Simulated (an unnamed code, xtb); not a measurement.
## Two isomers of C3H4Cl−

Structure X is `[CH2-]/C=C/Cl`, a singlet and structure Y is `C/C=[C-]/Cl`, a singlet. Both are isolated ions in the gas phase, relaxed with r2SCAN-D4/def2-SVPD; the shapes shown needn't be the lowest conformers.

X (Å):

```xyz
8

C    -2.0755    0.2586    1.5127
C    -1.3838    0.4374    2.7016
C    -0.0724    0.8920    2.9174
Cl    0.7055    0.3685    4.5069
H    -1.5983    0.4295    0.5406
H    -3.1610    0.1220    1.5187
H    -1.9608    0.2630    3.6239
H     0.6889    0.7956    2.1348
```

Y (Å):

```xyz
8

C    -2.0459    0.3693    1.9105
C    -0.7364    0.6535    2.6020
C    -0.0262   -0.3784    3.1102
Cl    1.5917    0.3731    3.9196
H    -2.9012    0.8772    2.3994
H    -2.0473    0.7038    0.8539
H    -2.2428   -0.7145    1.9233
H    -0.4317    1.7134    2.6512
```

**Question.** Which of the two would you expect CCSD(T)/def2-SVPD + ΔMP2/def2-TZVPPD electronic energies to favour?

**Answer.** Too close to call at this level: CCSD(T)/def2-SVPD + ΔMP2/def2-TZVPPD gives E(Y) − E(X) = −1.03 kcal/mol.

How the difference moves with the method:

| level | geometry | E(Y) − E(X) (kcal/mol) | departure from the last row (kcal/mol) | job, with rough time for the two |
| --- | --- | --- | --- | --- |
| GFN2-xTB | GFN2-xTB | +5.70 | +6.73 | optimisation |
| HF/STO-3G | GFN2-xTB | −18.20 | −17.17 | single point, 0.75 s |
| r2SCAN-D4/def2-SVPD//GFN2-xTB | GFN2-xTB | +1.98 | +3.01 | single point, 5.6 s |
| r2SCAN-D4/def2-SVPD | r2SCAN-D4/def2-SVPD | +3.34 | +4.37 | optimisation, 74 s |
| HF/def2-SVPD | r2SCAN-D4/def2-SVPD | −3.09 | −2.06 | part of the CCSD(T) run |
| MP2/def2-SVPD | r2SCAN-D4/def2-SVPD | +0.77 | +1.80 | part of the CCSD(T) run |
| CCSD(T)/def2-SVPD | r2SCAN-D4/def2-SVPD | −1.72 | −0.69 | single point |
| CCSD(T)/def2-SVPD + ΔMP2/def2-TZVPPD | r2SCAN-D4/def2-SVPD | −1.03 |  | single point, 53 s |

As drawn, both hold the same kinds of bond in the same numbers. Structure X has 0 methyl groups, Y 1.

GFN2-xTB, r2SCAN-D4/def2-SVPD//GFN2-xTB, r2SCAN-D4/def2-SVPD, MP2/def2-SVPD put the two in the other order. The largest departure from CCSD(T)/def2-SVPD + ΔMP2/def2-TZVPPD is that of HF/STO-3G, 17.17 kcal/mol. The last row adds to CCSD(T) the change of the MP2 difference between the two basis sets, here +0.69 kcal/mol.

With harmonic frequencies from r2SCAN-D4/def2-SVPD (ideal gas, rigid rotor, one conformer each, 298.15 K, 1 atm): the zero-point term adds +0.44 kcal/mol; ΔH is −0.57 and ΔG −0.63 kcal/mol.

The correlated steps freeze 8 core orbitals. Mirror images aren't counted in ΔG. Run with the unnamed code, xtb 6.7.1; the last row on 2 threads of Intel(R) Xeon(R) Processor @ 2.50GHz (Skylake/Cascade Lake) on a shared host.
